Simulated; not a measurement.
Born–Oppenheimer molecular dynamics of C2H4 + H3N (10 atoms, charge 0, multiplicity 1). It starts from a relaxed structure.

Method: RKS PBE0/def2-SVP.

```yaml
ensemble: NVE (velocity Verlet)
time_step: 1 fs
steps_asked: 300
starting_velocities_drawn_for: 100 K
seed: 474846
```

Frames 5 fs apart, positions in Å, forces in eV/Å.

Velocities at 40 fs (Å/ps):

```
N 1.44 -0.89 0.13
H 4.99 2.75 9.02
H -5.23 0.70 5.24
H -11.06 6.93 -1.72
C 0.17 -0.47 -2.03
C -0.42 1.10 0.97
H 5.07 3.13 6.49
H 2.89 -7.47 4.13
H -8.94 -5.60 -2.26
H -4.76 4.50 -10.07
```

```xyz
10
Properties=species:S:1:pos:R:3:forces:R:3 time_fs=40 energy_less_start_eV=0.059 T=45
N 0.119 -0.010 -2.163 0.22 -0.11 -0.05
H -0.170 0.967 -2.212 0.01 -0.15 -0.09
H 0.858 -0.158 -2.858 -0.32 0.09 0.17
H -0.677 -0.589 -2.425 0.06 0.13 -0.10
C -0.519 0.113 2.062 -0.07 -0.39 -0.40
C 0.457 -0.132 1.197 0.50 0.27 0.23
H -0.324 0.473 3.055 0.11 0.23 0.72
H -1.551 -0.102 1.806 -0.42 0.10 -0.07
H 0.273 -0.439 0.170 0.03 -0.14 -0.26
H 1.502 0.046 1.493 -0.12 -0.02 -0.15
10
Properties=species:S:1:pos:R:3:forces:R:3 time_fs=45 energy_less_start_eV=0.060 T=43
N 0.122 -0.015 -2.159 0.05 -0.08 0.28
H -0.140 0.964 -2.175 0.04 0.20 -0.04
H 0.843 -0.156 -2.861 -0.03 0.00 -0.14
H -0.703 -0.531 -2.441 -0.10 -0.16 -0.19
C -0.519 0.110 2.057 -0.48 0.06 1.20
C 0.457 -0.126 1.198 0.05 -0.13 -0.85
H -0.306 0.486 3.087 -0.23 -0.21 -0.65
H -1.573 -0.124 1.820 0.31 0.21 0.06
H 0.245 -0.469 0.169 0.20 0.07 0.23
H 1.500 0.073 1.440 0.17 0.04 0.09
10
Properties=species:S:1:pos:R:3:forces:R:3 time_fs=50 energy_less_start_eV=0.055 T=48
N 0.125 -0.021 -2.153 -0.48 0.01 -0.14
H -0.096 0.979 -2.147 0.07 -0.23 0.01
H 0.817 -0.152 -2.888 0.07 0.01 -0.07
H -0.727 -0.488 -2.490 0.31 0.18 0.11
C -0.525 0.105 2.067 0.69 -0.33 -0.75
C 0.458 -0.121 1.187 -0.22 0.21 0.43
H -0.323 0.481 3.052 0.14 0.34 0.75
H -1.564 -0.109 1.838 -0.31 -0.08 -0.14
H 0.253 -0.495 0.186 0.00 -0.04 -0.32
H 1.516 0.104 1.402 -0.27 -0.06 0.12
10
Properties=species:S:1:pos:R:3:forces:R:3 time_fs=55 energy_less_start_eV=0.065 T=39
N 0.125 -0.028 -2.148 0.58 -0.14 -0.51
H -0.042 0.973 -2.115 -0.09 0.21 0.10
H 0.796 -0.145 -2.918 -0.06 0.02 0.34
H -0.724 -0.429 -2.528 -0.45 -0.13 -0.01
C -0.522 0.097 2.071 0.07 0.28 0.35
C 0.455 -0.114 1.179 -0.53 -0.15 -0.06
H -0.329 0.517 3.092 -0.07 -0.30 -0.78
H -1.584 -0.103 1.835 0.40 -0.04 0.07
H 0.269 -0.515 0.165 -0.01 0.24 0.31
H 1.496 0.129 1.396 0.16 0.01 0.19
10
Properties=species:S:1:pos:R:3:forces:R:3 time_fs=60 energy_less_start_eV=0.060 T=44
N 0.127 -0.036 -2.151 -0.79 0.20 -0.14
H -0.001 0.980 -2.062 0.02 -0.28 0.07
H 0.790 -0.139 -2.908 0.34 -0.10 -0.26
H -0.765 -0.373 -2.548 0.41 0.15 0.26
C -0.515 0.091 2.076 -0.14 -0.12 -0.88
C 0.444 -0.107 1.175 0.57 0.19 0.59
H -0.334 0.518 3.042 0.27 0.28 0.81
H -1.554 -0.113 1.837 -0.34 -0.17 -0.04
H 0.277 -0.497 0.175 -0.14 -0.06 -0.33
H 1.488 0.149 1.425 -0.20 -0.10 -0.08
10
Properties=species:S:1:pos:R:3:forces:R:3 time_fs=65 energy_less_start_eV=0.060 T=44
N 0.123 -0.042 -2.157 0.69 0.00 -0.18
H 0.044 0.956 -1.989 0.08 0.19 0.07
H 0.819 -0.148 -2.910 -0.42 0.03 0.33
H -0.772 -0.308 -2.538 -0.38 -0.24 -0.29
C -0.512 0.087 2.072 -0.77 0.43 0.86
C 0.441 -0.099 1.177 0.32 -0.21 -0.55
H -0.301 0.540 3.074 -0.18 -0.44 -0.66
H -1.564 -0.153 1.841 0.24 0.08 0.17
H 0.262 -0.476 0.152 0.08 0.11 0.34
H 1.464 0.155 1.445 0.35 0.05 -0.09
10
Properties=species:S:1:pos:R:3:forces:R:3 time_fs=70 energy_less_start_eV=0.055 T=49
N 0.122 -0.047 -2.165 -0.77 0.07 0.44
H 0.104 0.943 -1.908 -0.02 -0.21 -0.14
H 0.808 -0.159 -2.892 0.33 -0.03 -0.47
H -0.799 -0.273 -2.561 0.43 0.16 0.09
C -0.521 0.088 2.077 0.30 -0.32 -0.83
C 0.446 -0.093 1.174 0.15 0.30 0.61
H -0.292 0.498 3.040 0.06 0.24 0.85
H -1.554 -0.182 1.872 -0.26 0.03 -0.05
H 0.257 -0.445 0.165 0.02 -0.20 -0.33
H 1.487 0.165 1.438 -0.25 -0.05 -0.17
10
Properties=species:S:1:pos:R:3:forces:R:3 time_fs=75 energy_less_start_eV=0.058 T=46
N 0.117 -0.052 -2.168 0.70 -0.39 -0.21
H 0.163 0.910 -1.849 -0.10 0.14 -0.10
H 0.813 -0.167 -2.917 -0.30 0.13 0.35
H -0.787 -0.216 -2.589 -0.32 0.12 -0.11
C -0.525 0.086 2.075 0.38 0.04 0.74
C 0.452 -0.083 1.178 -0.67 -0.11 -0.41
H -0.291 0.471 3.100 -0.24 -0.25 -0.71
H -1.576 -0.198 1.897 0.28 0.15 -0.11
H 0.262 -0.444 0.146 0.06 0.07 0.40
H 1.486 0.171 1.402 0.21 0.10 0.16
10
Properties=species:S:1:pos:R:3:forces:R:3 time_fs=80 energy_less_start_eV=0.049 T=54
N 0.117 -0.062 -2.173 -0.44 -0.03 0.14
H 0.199 0.891 -1.819 -0.04 -0.03 -0.07
H 0.797 -0.154 -2.915 0.26 -0.01 -0.26
H -0.802 -0.130 -2.622 0.21 0.07 0.13
C -0.522 0.083 2.080 0.14 -0.40 -0.52
C 0.448 -0.073 1.178 0.25 0.24 0.38
H -0.324 0.418 3.080 0.23 0.38 0.71
H -1.562 -0.188 1.890 -0.11 -0.03 -0.23
H 0.272 -0.441 0.173 -0.17 -0.12 -0.39
H 1.499 0.192 1.395 -0.33 -0.07 0.12
10
Properties=species:S:1:pos:R:3:forces:R:3 time_fs=85 energy_less_start_eV=0.047 T=56
N 0.114 -0.074 -2.177 0.00 0.29 -0.23
H 0.228 0.872 -1.803 0.10 -0.09 0.05
H 0.804 -0.140 -2.932 -0.17 -0.04 0.15
H -0.796 -0.029 -2.641 0.06 -0.16 -0.04
C -0.516 0.074 2.083 -0.37 0.09 0.76
C 0.446 -0.060 1.181 -0.06 -0.25 -0.50
H -0.328 0.418 3.129 -0.08 -0.12 -0.71
H -1.558 -0.179 1.838 0.12 0.00 0.09
H 0.255 -0.447 0.159 0.06 0.25 0.35
H 1.472 0.206 1.418 0.34 0.02 0.08
10
Properties=species:S:1:pos:R:3:forces:R:3 time_fs=90 energy_less_start_eV=0.056 T=47
N 0.109 -0.081 -2.183 0.04 0.22 -0.18
H 0.276 0.839 -1.775 0.04 0.03 0.14
H 0.794 -0.137 -2.938 0.05 -0.13 0.01
H -0.781 0.036 -2.664 -0.15 -0.12 -0.03
C -0.516 0.066 2.094 -0.22 -0.19 -1.02
C 0.446 -0.050 1.179 0.45 0.21 0.86
H -0.335 0.416 3.094 0.09 0.22 0.66
H -1.543 -0.175 1.804 -0.10 -0.04 0.24
H 0.244 -0.415 0.179 0.03 -0.06 -0.44
H 1.484 0.214 1.450 -0.24 -0.14 -0.23
10
Properties=species:S:1:pos:R:3:forces:R:3 time_fs=95 energy_less_start_eV=0.050 T=53
N 0.104 -0.083 -2.193 -0.21 0.27 -0.18
H 0.331 0.800 -1.724 -0.16 -0.16 -0.14
H 0.793 -0.161 -2.940 0.12 -0.09 -0.02
H -0.783 0.077 -2.687 0.24 0.00 0.27
C -0.519 0.056 2.093 -0.01 0.42 0.41
C 0.451 -0.039 1.188 -0.30 -0.30 -0.40
H -0.335 0.435 3.124 -0.12 -0.32 -0.54
H -1.553 -0.180 1.820 -0.03 -0.03 0.14
H 0.249 -0.379 0.152 0.14 0.10 0.43
H 1.479 0.201 1.444 0.33 0.10 0.04
```

Of the whole run (300 fs, mean temperature of the second half 50 K): The conserved energy stayed within 0.27 meV per atom of its start (net change 0.14 meV per atom), so the integration is sound. Over the second half the temperature averaged 0.50 of the 100 K drawn at the start: a run that starts near a minimum puts about half its kinetic energy into the potential. A run of 0.3 ps of so small a system gives no equilibrium averages.

Run time: 5.7 min on 1 thread of Arm Neoverse V2, with other jobs on the host, peak memory 0.13 GiB.
